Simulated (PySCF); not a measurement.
These are PBE-D3(BJ)/def2-TZVP // B3LYP-D3(BJ)/def2-TZVP in PySCF 2.14.0 values and carry that method's errors. All species are isolated molecules in the gas phase. 

Reference species (SMILES): `C=C[S+]` (charge +1, multiplicity 3).

```yaml
highest_occupied_spin_orbital: -13.14 eV
```

Changed species: `C=C[O+]` (O, X = vinyl, multiplicity 3; the reference has S, X = vinyl, multiplicity 3).

Problem. Predict the effect on the highest occupied spin orbital.

Solution. the highest occupied spin orbital drops by 1.30 eV, to -14.44 eV.
